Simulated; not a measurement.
A run for the program: R-CCSD(T)/aug-cc-pV(Q+d)Z on CH3F (SMILES CF). Files ending in .json are basis or fitting sets from the Basis Set Exchange.

Input:
```yaml
crystal:
  periodic: [false, false, false]
  atoms:
    - {symbol: C, position_ang: [-0.01680679, 0.31774711, 3.50778987]}
    - {symbol: F, position_ang: [0.52163379, -0.74388604, 2.77745260]}
    - {symbol: H, position_ang: [0.80414017, 0.89192888, 3.93736109]}
    - {symbol: H, position_ang: [-0.60481034, 0.93756225, 2.83113148]}
    - {symbol: H, position_ang: [-0.64765985, -0.09133875, 4.29693803]}
basis:
  gaussian:
    orbitals: aug-cc-pV_Q+d_Z.json
magnetization: {spin_polarized: false}
correlation: {method: ccsd_t, electrons: outside_noble_gas}
scf: {lower_state_search: off}
```

Question: Predict the final total energy.

Answer: -139.6083 hartree (reference determinant -139.1063, T1 diagnostic 0.010).

Question: How many basis functions does it have, and what does it roughly cost on one machine?

Answer: 298 functions; around 29 core-minutes (rough).
